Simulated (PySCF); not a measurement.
Molecule: `CN(C)C#N`, C$_{3}$H$_{6}$N$_{2}$.

Mapped SMILES: `[CH3:1][N:2]([CH3:3])[C:4]#[N:5]` (H(Xn): hydrogen on atom n).

Geometry PBE0-D3(BJ)/def2-SVP throughout; GIAO in PySCF, gas phase, one conformer, non-relativistic; equivalent atoms averaged; basis pcSseg-2.

Question: How do the shifts δ (against TMS, NH3 at the same level) depend on the functional? (ppm; last column core-seconds on shared hosts with different chips, so compare them loosely)

Answer: 
| functional | kind | C4 | C1/C3 | N5 | N2 | H(C1)/H(C3) | core-s |
| --- | --- | --- | --- | --- | --- | --- | --- |
| HF | Hartree–Fock | 125.7 | 39.0 | 244.7 | 9.1 | 2.60 | 9 |
| LDA | LDA | 127.2 | 42.7 | 258.1 | 42.0 | 2.68 | 20 |
| PBE | GGA | 122.1 | 42.9 | 243.9 | 40.8 | 2.67 | 26 |
| BLYP | GGA | 121.4 | 43.4 | 243.4 | 41.8 | 2.72 | 26 |
| BP86 | GGA | 121.7 | 43.0 | 241.2 | 39.1 | 2.68 | 25 |
| OPBE | GGA | 118.4 | 41.7 | 233.4 | 39.5 | 2.62 | 24 |
| KT2 | GGA | 115.2 | 42.9 | 225.5 | 38.3 | 2.72 | 24 |
| KT3 | GGA | 113.5 | 42.5 | 222.6 | 39.6 | 2.69 | 24 |
| B97-D | GGA | 118.6 | 42.7 | 232.0 | 38.4 | 2.70 | 25 |
| B3LYP | global hybrid | 123.5 | 42.5 | 245.2 | 34.1 | 2.68 | 17 |
| PBE0 | global hybrid | 124.3 | 41.8 | 245.1 | 31.5 | 2.64 | 17 |
| mPW1PW91 | global hybrid | 124.2 | 41.9 | 245.0 | 31.2 | 2.63 | 18 |
| WP04 | global hybrid | 120.0 | 42.9 | 235.9 | 34.8 | 2.60 | 26 |
| B97-2 | global hybrid | 121.8 | 41.7 | 236.9 | 31.3 | 2.64 | 24 |
| BHandHLYP | global hybrid | 125.3 | 41.1 | 246.2 | 23.8 | 2.65 | 25 |
| CAM-B3LYP | range-separated hybrid | 126.5 | 41.7 | 248.0 | 28.8 | 2.67 | 34 |
| wB97X-D | range-separated hybrid | 125.7 | 41.8 | 243.7 | 27.1 | 2.63 | 32 |
| LC-wPBE | range-separated hybrid | 129.9 | 40.7 | 247.6 | 23.1 | 2.58 | 45 |

Question: Which nucleus moves most, in ppm?

Answer: N5 (nitrile nitrogen): from 222.6 ppm with KT3 to 258.1 ppm with LDA. The smallest spread is 0.15 ppm, at H(C1)/H(C3). Proton shifts span only some 12 ppm, so a few tenths of a ppm matter as much there as several ppm in carbon.

Hardware for the timed runs behind this: one thread of Arm Neoverse V2 or Intel Xeon 6975P-C (where recorded). Some machines were shared with other jobs.
